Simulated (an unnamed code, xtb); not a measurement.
One start, two levels: C6H6 (intended: SMILES C1=CC2C1C=C2), force-field geometry of the drawing.

```xyz
12

C      0.3324    -1.0855     0.9429
C     -0.9800    -0.6331     0.9037
C     -0.7187    -0.0373    -0.4483
C      0.5660    -0.4800    -0.4099
C      1.0687     0.9336    -0.4053
C     -0.2437     1.3859    -0.4445
H      0.9380    -1.6308     1.6586
H     -1.8300    -0.6767     1.5758
H     -1.3289    -0.3900    -1.3098
H      0.8746    -1.1495    -1.2440
H      2.0449     1.4046    -0.3683
H     -0.7232     2.3588    -0.4510
```
Charge 0, spin multiplicity 1.

With GFN2-xTB as run in xtb the first stationary point (minimum) lies 24.2 kcal/mol below the start; the intended bonds are there; point group C2v.

**Question.** What does PBE0-D3(BJ)/def2-TZVP, restricted as run in the unnamed code give from the same start?

**Answer.** The same connectivity: the first stationary point (minimum) lies 22.0 kcal/mol below the start; the intended bonds are there; point group C2v.
Distances (Å): C1–C2 1.333, C1–C4 1.519, C1–H7 1.083, C2–C3 1.519, C2–H8 1.083, C3–C4 1.562, C3–C6 1.519, C3–H9 1.090, C4–C5 1.519, C4–H10 1.090, C5–C6 1.333, C5–H11 1.083, C6–H12 1.083; angles (°): C2–C1–C4 94.3, C2–C1–H7 133.8, C4–C1–H7 131.8, C1–C2–C3 94.3, C1–C2–H8 133.8, C3–C2–H8 131.8, C2–C3–C4 85.7, C2–C3–C6 117.0, C2–C3–H9 118.8, C4–C3–C6 85.7, C4–C3–H9 121.0, C6–C3–H9 118.8, C1–C4–C3 85.7, C1–C4–C5 117.0 (the first ones only). PBE0-D3(BJ): Another start of this set ends 79.9 kcal/mol lower at this level (c1ccccc1; D6h). Bonds are judged by distance (1.2 times the sum of covalent radii, 1.32 for bridging hydrogen, 1.5 where pieces are held stiffly; atoms across a flat four-ring of two O, N, S or halogen bridges, and doubly bridged s-block atoms, are not joined).
